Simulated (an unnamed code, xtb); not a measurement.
# Ligand exchange: C3H7F + BH(CH3)Cl → C2H4ClF + BH(CH3)2

Gas-phase species: C3H7F (2-fluoropropane) `CC(C)F`, singlet; BH(CH3)Cl, singlet; C2H4ClF `CC(F)Cl`, singlet; BH(CH3)2, singlet. The partners trade CH3 for Cl: C–CH3 and B–Cl bonds give way to C–Cl and B–CH3.

Shapes, held fixed at every level: PBE0-D4/def2-TZVP. Programs: unnamed code, xtb 6.7.1, xtb 6.7.1 later snapshot. The zero-point and thermal change to 298 K, harmonic and unscaled (PBE0-D4/def2-TZVP), is -5.1 kJ/mol.

(1) Estimate ΔH(298 K) of this reaction.

Results:

(1) The highest level, CCSD(T)/CBS estimate, gives ΔH(298 K) = +115.1 kJ/mol; the levels span +110.6 to +132.1. The column of differences is taken from that level and isn't an error. No measured value is set beside it here. The CBS estimate extrapolates MP2 from def2-TZVPP and def2-QZVPP and adds CCSD(T) − MP2 in the triple-zeta set, cores frozen.

```
               level                    kind  ΔH(298 K) (kJ/mol)  less CCSD(T)/CBS estimate
            GFN2-xTB          semi-empirical              +125.9                      +10.8
       HF/def2-TZVPP            Hartree–Fock              +119.5                       +4.4
 B3LYP-D4/def2-TZVPP           global hybrid              +110.6                       -4.5
 BHLYP-D4/def2-TZVPP           global hybrid              +115.5                       +0.4
  PBE0-D4/def2-TZVPP           global hybrid              +110.6                       -4.5
  wB97X-V/def2-TZVPP  range-separated hybrid              +112.0                       -3.1
    CCSD(T)/def2-SVP   coupled cluster or CI              +132.1                      +17.0
  CCSD(T)/def2-TZVPP   coupled cluster or CI              +116.8                       +1.7
CCSD(T)/CBS estimate   coupled cluster or CI              +115.1                        0.0
```

Cost: 41 timed runs behind this, on 1 to 2 threads of various AMD EPYC, Arm Neoverse and Intel Xeon processors (where recorded). Of these: PBE0-D4/def2-TZVP vibrational analysis in the unnamed code (4 runs, 7 to 11 atoms), 52 s to 2 min each on 2 threads. Each time covers all that its run computed. Some hosts were shared with other jobs. The unnamed code was a development build.
